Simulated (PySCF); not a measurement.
Record of a relaxation.

Compound: C4H11P.
Atom-mapped SMILES: `[CH3:1][CH2:2][PH:3][CH2:4][CH3:5]` (hydrogens: H6, H7, H8 on C1; H9, H10 on C2; H11 on P3; H12, H13 on C4; H14, H15, H16 on C5)

Method: PBE0-D3(BJ)/def2-SVP geometry optimisation, gas phase in PySCF; density fitting, grid level 1; the optimiser is geomeTRIC in internal coordinates, started from a GFN2-xTB structure with every atom displaced at random (about 0.01 Å). The frame can shift and turn from step to step; on so coarse a grid that alone can change the energy by a few meV, and forces under 0.02 eV/Å are noise.

Step 0: E = -13601.7256 eV, largest atomic force 2.035 eV/Å
```
atom  x, y, z in Å  |  force x, y, z in eV/Å
C1      2.726    0.209   -0.397   -1.636   1.113  -0.475
C2      1.344   -0.463   -0.359    0.943   0.540   1.124
P3      0.129    0.459    0.726    0.878  -0.603   0.437
C4     -1.364   -0.452    0.231   -1.735   0.151   0.043
C5     -2.652    0.236    0.738    1.327  -0.169   0.769
H6      3.114    0.334    0.598    0.467  -0.015   0.769
H7      3.414   -0.338   -1.011    0.718  -0.552  -0.486
H8      2.627    1.238   -0.831    0.147  -0.526   0.176
H9      0.933   -0.549   -1.345   -0.384  -0.222  -0.989
H10     1.457   -1.466    0.071   -0.139  -0.212  -0.008
H11    -0.050    1.527   -0.147   -0.105   0.780  -0.513
H12    -1.324   -1.458    0.670    0.157  -0.176  -0.084
H13    -1.462   -0.542   -0.864    0.270  -0.200  -0.006
H14    -2.633    0.341    1.839   -0.009   0.007  -0.128
H15    -2.738    1.231    0.325   -0.110   0.684  -0.293
H16    -3.540   -0.309    0.485   -0.790  -0.600  -0.337
```

Step 1: E = -13601.8806 eV, largest atomic force 0.396 eV/Å
```
atom  x, y, z in Å  |  force x, y, z in eV/Å
C1      2.605    0.252   -0.435    0.253  -0.125   0.047
C2      1.277   -0.481   -0.377   -0.293  -0.067  -0.258
P3      0.039    0.383    0.717   -0.067   0.172  -0.122
C4     -1.534   -0.510    0.247    0.225   0.025   0.057
C5     -2.768    0.185    0.795   -0.255   0.010  -0.151
H6      3.032    0.390    0.575   -0.027  -0.013  -0.117
H7      3.345   -0.302   -1.043   -0.128   0.094   0.120
H8      2.494    1.250   -0.884   -0.011   0.061  -0.021
H9      0.852   -0.607   -1.395    0.117   0.000   0.207
H10     1.408   -1.496    0.037    0.029   0.017   0.006
H11    -0.156    1.527   -0.142    0.015  -0.165   0.145
H12    -1.449   -1.526    0.669   -0.005  -0.013   0.000
H13    -1.589   -0.624   -0.846   -0.041  -0.011  -0.066
H14    -2.725    0.286    1.888    0.011   0.000   0.068
H15    -2.878    1.200    0.374    0.013  -0.068   0.032
H16    -3.690   -0.373    0.544    0.164   0.082   0.052
```

Step 2: E = -13601.8865 eV, largest atomic force 0.080 eV/Å
```
atom  x, y, z in Å  |  force x, y, z in eV/Å
C1      2.604    0.247   -0.436    0.048  -0.011  -0.005
C2      1.267   -0.477   -0.378   -0.059   0.015  -0.037
P3      0.039    0.397    0.717   -0.016  -0.009  -0.033
C4     -1.525   -0.504    0.246    0.068   0.033   0.027
C5     -2.767    0.182    0.792   -0.063  -0.010  -0.017
H6      3.031    0.384    0.570   -0.008  -0.002  -0.008
H7      3.337   -0.314   -1.037   -0.013   0.008   0.007
H8      2.500    1.246   -0.889   -0.002  -0.003   0.004
H9      0.846   -0.608   -1.390    0.025   0.002   0.025
H10     1.397   -1.489    0.041    0.005   0.003   0.016
H11    -0.162    1.534   -0.133    0.004  -0.017   0.015
H12    -1.434   -1.520    0.667   -0.009  -0.002  -0.006
H13    -1.583   -0.618   -0.849   -0.014  -0.004   0.001
H14    -2.724    0.282    1.888    0.005   0.001  -0.001
H15    -2.886    1.195    0.373    0.010  -0.005   0.003
H16    -3.679   -0.383    0.543    0.019   0.003   0.011
```

Step 3: E = -13601.8870 eV, largest atomic force 0.024 eV/Å
```
atom  x, y, z in Å  |  force x, y, z in eV/Å
C1      2.607    0.244   -0.436   -0.004   0.004   0.001
C2      1.266   -0.473   -0.381   -0.003   0.007   0.009
P3      0.038    0.404    0.713    0.000  -0.014  -0.001
C4     -1.524   -0.500    0.246    0.017   0.015   0.008
C5     -2.770    0.180    0.794    0.000  -0.002   0.004
H6      3.032    0.380    0.571    0.000   0.001   0.006
H7      3.338   -0.321   -1.034    0.002  -0.006  -0.007
H8      2.510    1.243   -0.890    0.000  -0.001   0.002
H9      0.849   -0.606   -1.393    0.001  -0.002  -0.012
H10     1.393   -1.484    0.043   -0.004  -0.001   0.006
H11    -0.164    1.539   -0.137   -0.004   0.008  -0.009
H12    -1.430   -1.516    0.667   -0.001  -0.004  -0.005
H13    -1.586   -0.615   -0.849   -0.004  -0.003   0.002
H14    -2.725    0.281    1.890    0.001   0.003  -0.002
H15    -2.894    1.191    0.374    0.001   0.003  -0.001
H16    -3.678   -0.392    0.547   -0.002  -0.008  -0.001
```

Step 4: E = -13601.8871 eV, largest atomic force under 0.02 eV/Å
```
atom  x, y, z in Å  |  force x, y, z in eV/Å
C1      2.608    0.242   -0.435   -0.008   0.002   0.002
C2      1.264   -0.470   -0.383    0.012   0.001   0.013
P3      0.037    0.410    0.708    0.003  -0.001   0.004
C4     -1.522   -0.497    0.247   -0.005   0.002   0.002
C5     -2.771    0.178    0.796    0.011  -0.001   0.006
H6      3.031    0.376    0.572    0.002   0.000   0.003
H7      3.338   -0.327   -1.032    0.004  -0.003  -0.005
H8      2.516    1.241   -0.890    0.000   0.000   0.000
H9      0.850   -0.603   -1.396   -0.003  -0.001  -0.009
H10     1.388   -1.480    0.043   -0.005  -0.001   0.000
H11    -0.166    1.543   -0.143   -0.003   0.004  -0.009
H12    -1.425   -1.513    0.667    0.002  -0.002  -0.002
H13    -1.588   -0.615   -0.848    0.001   0.000   0.001
H14    -2.723    0.281    1.891    0.000   0.003  -0.001
H15    -2.899    1.188    0.375   -0.003   0.001  -0.002
H16    -3.676   -0.399    0.552   -0.006  -0.003  -0.001
```

Question: Summarise the path.

Answer: The energy falls by 15.58 kJ/mol from step 0 to step 4; nine tenths of that is first reached at step 1. It falls at every step. The largest force goes from 2.035 to under 0.02 eV/Å. Among the bonds P3–C4 changes most, from 1.817 to 1.863 Å; the atoms move by 0.040 Å rms after alignment.

What follows is the cost of the whole optimisation. Hardware: one thread, Arm Neoverse V1 (aarch64), on a shared host. Cost: 31 s of wall time, 0.54 GiB resident at most.
